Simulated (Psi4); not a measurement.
# BH3F− (SMILES [BH3-]F) at DLPNO-CCSD(T)/def2-SVP (density fitting, density fitting for correlation, pno convergence loose)

What is the energy change on altering one bond length of BH3F− at DLPNO-CCSD(T)/def2-SVP (density fitting, density fitting for correlation, pno convergence loose)? 

Program for the calculation: Psi4 1.11.

1 further run of the same task is left out (set aside as unsound or not needed).

**1. The structure to begin with**

BH3F−: 5 atoms, total charge -1, spin state singlet. As SMILES, `[BH3-]F`. The shape is that of a GFN2-xTB optimisation.

Bond lengths: B1–F2 1.447 Å, B1–H3 1.227 Å, B1–H4 1.228 Å, B1–H5 1.228 Å. Angles: F2–B1–H3 108.4°, F2–B1–H4 108.4°, F2–B1–H5 108.4°, H3–B1–H4 110.7°, H3–B1–H5 110.5°, H4–B1–H5 110.5°.

**2. A single-point energy at DLPNO-CCSD(T)/def2-SVP (density fitting, density fitting for correlation, pno convergence loose)**

Input file input.in:

```
memory 1.6 GB

molecule m {
  -1 1
  B     -0.06755771     0.05533118    -0.06404282
  F      1.61675519    -1.35665328     1.56274681
  H     -2.01698028     0.49928454     1.11134793
  H     -0.51884320    -1.23075973    -1.94176918
  H      0.98660711     2.03277839    -0.66828275
  units bohr
  symmetry c1
  no_reorient
  no_com
}

set {
  basis           def2-SVP
  scf_type        df
  freeze_core     true
  pno_convergence loose
}

energy('dlpno-ccsd(t)')
print_variables()
```

Run with:

```
psi4 input.in input.out -n 1
```

input.out:

```text
[...]
  Running in c1 symmetry.
[...]
  Nuclear repulsion =   30.284623569630071
[...]
  Multiplicity = 1
[...]
  Nalpha       = 9
  Nbeta        = 9
[...]
    Number of basis functions: 43
[...]
   @DF-RHF iter   1:  -125.73876152936802   -8.21913e-01   7.64504e-03 DIIS/ADIIS
[...]
    Orbital Energies [Eh]
    ---------------------
    Doubly Occupied:
       1A    -25.967121     2A     -7.342648     3A     -1.244034
       4A     -0.478861     5A     -0.370584     6A     -0.370527
       7A     -0.332924     8A     -0.178415     9A     -0.178022
[...]
  @DF-RHF Final Energy:  -125.79338933602860
   => Energetics <=
    Nuclear Repulsion Energy =             30.2846235696300710
    One-Electron Energy =                -239.2297520693172430
    Two-Electron Energy =                  83.1517391636585756
    Total Energy =                       -125.7933893360285964
[...]
 Multipole Moments:
 ------------------------------------------------------------------------------------
     Multipole            Electronic (a.u.)      Nuclear  (a.u.)        Total (a.u.)
 ------------------------------------------------------------------------------------
 L = 1.  Multiply by 2.5417464519 to convert [e a0] to [Debye]
 Dipole X            :        -12.9634118           12.6637918           -0.2996200
 Dipole Y            :         10.8820180          -10.6319204            0.2500976
 Dipole Z            :        -12.5339143           12.2458032           -0.2881111
 Magnitude           :                                                    0.4851072
[...]
   * WARNING: This answer will likely vary from one obtained by a energy('dlpno-mp2') call
                due to lack of a semi-canonical MP2 prescreening step in DLPNO-MP2, as well
[...]
  @LCCSD(T) iter   3:  -0.004148479967 -2.940e-07  2.430e-07        0
[...]
  "DLPNO PNO TRUNCATION ERROR"      =>      -0.000467095626
  "DLPNO SC-LMP2 PAIR ENERGY"       =>       0.000000000000
[...]
```

Wall time 3.3 s (1 thread of Intel Xeon 6975P-C (Granite Rapids), shared host); peak memory 0.21 GiB.

**3. The distorted shape**

Input file run.py:

```python
import psi4

psi4.set_memory('1600 MB')
psi4.set_num_threads(1)
psi4.set_output_file('run.log', False)

m = psi4.geometry("""
-1 1
B      0.059784     0.301536     0.363610
F      0.951084    -0.445654     1.224470
H     -0.971806     0.536466     0.985600
H     -0.274560    -0.651290    -1.027540
H      0.617624     1.347956     0.043860
symmetry c1
no_reorient
no_com
""")

options = {'basis': 'def2-SVP', 'scf_type': 'df', 'freeze_core': True, 'pno_convergence': 'loose'}
psi4.set_options(options)

e_tot = psi4.energy("dlpno-ccsd(t)")
print(f'dlpno-ccsd(t) energy: {e_tot:.10f} Eh')
for k, v in sorted(psi4.core.scalar_variables().items()):
    print(f'{k:45s} {v:18.10f}')
```

Run with:

```
python run.py
```

run.log:

```text
[...]
  Running in c1 symmetry.
[...]
  Nuclear repulsion =   29.238206164155827
[...]
  Multiplicity = 1
[...]
  Nalpha       = 9
  Nbeta        = 9
[...]
    Number of basis functions: 43
[...]
   @DF-RHF iter   1:  -125.70740824999953   -9.30267e-01   7.37443e-03 ADIIS/DIIS
[...]
    Orbital Energies [Eh]
    ---------------------
    Doubly Occupied:
       1A    -25.999074     2A     -7.409759     3A     -1.273421
       4A     -0.495203     5A     -0.399761     6A     -0.391231
       7A     -0.342439     8A     -0.207794     9A     -0.138196
[...]
  @DF-RHF Final Energy:  -125.76103010048550
   => Energetics <=
    Nuclear Repulsion Energy =             29.2382061641558266
    One-Electron Energy =                -236.6847164308227889
    Two-Electron Energy =                  81.6854801661814633
    Total Energy =                       -125.7610301004854989
[...]
 Multipole Moments:
 ------------------------------------------------------------------------------------
     Multipole            Electronic (a.u.)      Nuclear  (a.u.)        Total (a.u.)
 ------------------------------------------------------------------------------------
 L = 1.  Multiply by 2.5417464519 to convert [e a0] to [Debye]
 Dipole X            :        -15.8736723           15.5523213           -0.3213510
 Dipole Y            :          2.6094472           -2.4000920            0.2093551
 Dipole Z            :        -24.6256152           24.2644614           -0.3611538
 Magnitude           :                                                    0.5268094
[...]
   * WARNING: This answer will likely vary from one obtained by a energy('dlpno-mp2') call
                due to lack of a semi-canonical MP2 prescreening step in DLPNO-MP2, as well
[...]
  @LCCSD(T) iter   3:  -0.004646620772 -3.686e-07  2.845e-07        0
[...]
```

On the terminal:

```text
dlpno-ccsd(t) energy: -126.0937192640 Eh
(T) CORRECTION ENERGY                              -0.0046572138
CC T1 DIAGNOSTIC                                    0.0121765110
CCSD CORRELATION ENERGY                            -0.3280319497
CCSD TOTAL ENERGY                                -126.0890620502
CCSD(T) CORRELATION ENERGY                         -0.3326891636
CCSD(T) TOTAL ENERGY                             -126.0937192640
CURRENT CORRELATION ENERGY                         -0.3326891636
CURRENT ENERGY                                   -126.0937192640
CURRENT REFERENCE ENERGY                         -125.7610301005
DD SOLVATION ENERGY                                 0.0000000000
DLPNO DIPOLE ENERGY                                 0.0000000000
DLPNO LMP2 WEAK PAIR ENERGY                        -0.0067570152
DLPNO PNO TRUNCATION ERROR                         -0.0004263309
DLPNO SC-LMP2 PAIR ENERGY                           0.0000000000
DLPNO SCREENED TRIPLETS ENERGY                      0.0000000000
DLPNO SEMICANONICAL (T0) ENERGY                    -0.0045059514
HF KINETIC ENERGY                                 125.3099711915
HF POTENTIAL ENERGY                              -251.0710012919
HF TOTAL ENERGY                                  -125.7610301005
HF VIRIAL RATIO                                     2.0035995452
MP2 CORRELATION ENERGY                             -0.3037833630
MP2 TOTAL ENERGY                                 -126.0648134634
NUCLEAR REPULSION ENERGY                           29.2382061642
ONE-ELECTRON ENERGY                              -236.6847164308
PCM POLARIZATION ENERGY                             0.0000000000
PE ENERGY                                           0.0000000000
SCF ITERATION ENERGY                             -125.7610301005
SCF ITERATIONS                                     10.0000000000
SCF TOTAL ENERGY                                 -125.7610301005
TWO-ELECTRON ENERGY                                81.6854801662
```

Wall time 3.3 s (1 thread of Intel Xeon 6975P-C (Granite Rapids), shared host); peak memory 0.21 GiB.

**4. What came out**

At DLPNO-CCSD(T)/def2-SVP (density fitting, density fitting for correlation, pno convergence loose), 2 core orbitals frozen:

```
                                                              quantity          value
                                             first shape: total energy  -126.12576 Eh
                      first shape: HOMO energy (Hartree–Fock orbitals)       -4.84 eV
                      first shape: LUMO energy (Hartree–Fock orbitals)       12.24 eV
    first shape: HOMO–LUMO gap (to an unbound level, set by the basis)       17.09 eV
              first shape: correlation energy (2 core orbitals frozen)     -332.4 mEh
                                           first shape: (T) correction      -4.16 mEh
                                            first shape: T1 diagnostic          0.009
                                         distorted shape: total energy  -126.09372 Eh
                  distorted shape: HOMO energy (Hartree–Fock orbitals)       -3.76 eV
                  distorted shape: LUMO energy (Hartree–Fock orbitals)       11.46 eV
distorted shape: HOMO–LUMO gap (to an unbound level, set by the basis)       15.22 eV
          distorted shape: correlation energy (2 core orbitals frozen)     -332.7 mEh
                                       distorted shape: (T) correction      -4.66 mEh
                                        distorted shape: T1 diagnostic          0.012
     energy change with the B1–H4 bond stretched from 1.228 to 1.719 Å       0.872 eV
```

**Reading.** With the B1–H4 bond stretched from 1.228 to 1.719 Å the energy rises by 0.87 eV (20.1 kcal/mol). The first shape isn't relaxed at this level, so the change isn't measured from a minimum. The triples (first shape) make up 1.3 % of the correlation energy. The triples (distorted shape) make up 1.4 % of the correlation energy.
